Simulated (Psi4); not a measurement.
**PBE/def2-SVPD (density fitting, sweep point 7) run of BH6N (SMILES [BH3-][NH3+])**

We compute energy and forces of BH6N. Input form: a Python script.

The calculation is run with Psi4 1.11.

### Step 1. Starting point

BH6N has 8 atoms, charge 0, and is taken as a singlet. SMILES: `[BH3-][NH3+]`. Geometry: relaxed at PBE0-D4/def2-TZVP.

Bond lengths: B1–N2 1.639 Å, B1–H3 1.212 Å, B1–H4 1.212 Å, B1–H5 1.212 Å, N2–H6 1.015 Å, N2–H7 1.015 Å, N2–H8 1.015 Å. Some angles: B1–N2–H6 110.9°, B1–N2–H7 110.9°, B1–N2–H8 110.9°, N2–B1–H3 105.3°, N2–B1–H4 105.3°, N2–B1–H5 105.3°, H6–N2–H7 108.0°, H6–N2–H8 108.0°, H7–N2–H8 108.0°, H3–B1–H4 113.3°.

### Step 2. Energy and gradient at PBE/def2-SVPD (density fitting, sweep point 7)

Contents of run.py:

```python
import psi4

psi4.set_memory(1600000000)
psi4.set_num_threads(1)
psi4.core.set_output_file('run.log', False)

mol = psi4.geometry("""
0 1
B     -0.191300     0.250800    -0.775400
N      0.206500    -0.255100     0.731700
H     -0.078200    -0.728400    -1.481000
H     -1.332600     0.649700    -0.687200
H      0.604400     1.126600    -1.038400
H      0.140800     0.507000     1.398700
H      1.156600    -0.611300     0.755300
H     -0.414000    -0.996500     1.040500
symmetry c1
""")

psi4.set_options({
    'basis': 'def2-SVPD',
    'scf_type': 'df',
    'damping_percentage': 30,
})

e = psi4.gradient('pbe')
print('gradient / Eh bohr^-1')
print(e.np.round(6))
for k, v in sorted(psi4.core.scalar_variables().items()):
    print(f'{k:45s} {v:18.10f}')
```

Launch:

```console
$ python run.py
```

run.log:

```text
gradient() will perform analytic gradient computation.

   => Loading Basis Set <=

    Name: DEF2-SVPD
    Role: ORBITAL
    Keyword: BASIS

         ---------------------------------------------------------
                                   SCF
                              RKS Reference
                        1 Threads,   1525 MiB Core
         ---------------------------------------------------------

  ==> Geometry <==

    Molecular point group: c1
    Full point group: C1

    Geometry (in Angstrom), charge = 0, multiplicity = 1:

[... 143 lines left out ...]
   @DF-RKS iter SAD:   -82.56318856234486   -8.25632e+01   0.00000e+00
[... 7 lines left out ...]
   @DF-RKS iter   8:   -82.98608705348461   -3.25994e-02   3.16864e-04 DIIS/ADIIS/DAMP=30%
[... 7 lines left out ...]
   @DF-RKS iter  16:   -83.02937276364744   -6.58397e-04   2.66145e-07 DIIS/DAMP=30%
[... 7 lines left out ...]
   @DF-RKS iter  24:   -83.02924348296760   -2.24917e-06   3.71892e-08 DIIS/DAMP=30%
[... 7 lines left out ...]
   @DF-RKS iter  32:   -83.02924029337798    1.15757e-07   1.98347e-10 DIIS/DAMP=30%
[... 39 lines left out ...]
    One-Electron Energy =                -190.9514447993374802
[... 21 lines left out ...]
 Dipole Z            :          1.4600143            0.4708985            1.9309128
[... 83 lines left out ...]
   => LibXC Density Thresholds  <==

    XC_GGA_C_PBE:  1.00E-12
    XC_GGA_X_PBE:  1.00E-15

   => Molecular Quadrature <=

    Radial Scheme          =       TREUTLER
    Pruning Scheme         =           NONE
    Nuclear Scheme         =       TREUTLER

    Blocking Scheme        =         OCTREE
    BS radius alpha        =              1
    Pruning alpha          =              1
    Radial Points          =             75
    Spherical Points       =            302
    Total Points           =         174086
    Total Blocks           =           1353
    Max Points             =            256
    Max Functions          =             88
    Weights Tolerance      =       1.00E-15

  -Total Gradient:
     Atom            X                  Y                   Z
    ------   -----------------  -----------------  -----------------
       1       -0.000828764704     0.001099711003    -0.003206741558
       2        0.002223485799    -0.002850151221     0.008591230895
       3       -0.000601733079     0.005489248166     0.004139172068
[... 4 lines of this table left out ...]
       8        0.006043353554     0.007421642106    -0.003367185301

	total time  =          1 seconds =       0.02 minutes
```

Standard output:

```text
gradient / Eh bohr^-1
[[-0.000829  0.0011   -0.003207]
 [ 0.002223 -0.00285   0.008591]
 [-0.000602  0.005489  0.004139]
 [ 0.006498 -0.002308 -0.000349]
 [-0.004478 -0.005022  0.001648]
 [ 0.000578 -0.007429 -0.006918]
 [-0.009436  0.003609 -0.000545]
 [ 0.006043  0.007422 -0.003367]]
CURRENT ENERGY                                    -83.0292402925
CURRENT REFERENCE ENERGY                          -83.0292402925
DD SOLVATION ENERGY                                 0.0000000000
DFT FUNCTIONAL TOTAL ENERGY                       -83.0292402925
DFT TOTAL ENERGY                                  -83.0292402925
DFT VV10 ENERGY                                     0.0000000000
DFT XC ENERGY                                     -13.0460236499
GRID ELECTRONS ALPHA                                9.0000131651
GRID ELECTRONS BETA                                 9.0000131651
GRID ELECTRONS TOTAL                               18.0000263302
NUCLEAR REPULSION ENERGY                           40.7545627830
ONE-ELECTRON ENERGY                              -190.9514447993
PCM POLARIZATION ENERGY                             0.0000000000
PE ENERGY                                           0.0000000000
SCF ITERATION ENERGY                              -83.0292402925
SCF ITERATIONS                                     35.0000000000
SCF TOTAL ENERGY                                  -83.0292402925
TWO-ELECTRON ENERGY                                80.2136653737
XC GRID RADIAL POINTS                              75.0000000000
XC GRID SPHERICAL POINTS                          302.0000000000
XC GRID TOTAL POINTS                           174086.0000000000
```

It took 18 s on 1 thread of Intel Xeon Platinum 8488C (Sapphire Rapids), shared host; peak memory 0.66 GiB.

### Step 3. Summary of results

At PBE/def2-SVPD (density fitting, sweep point 7):

| quantity | value |
| --- | --- |
| total energy | -83.02924 Eh |
| dipole moment | 5.34 D |
| HOMO energy | -6.41 eV |
| LUMO energy | -0.99 eV |
| HOMO–LUMO gap | 5.41 eV |
| largest force on an atom | 0.523 eV/Å |

**Reading.** The largest force is 0.52 eV/Å: the shape isn't a stationary point for this species at this level.
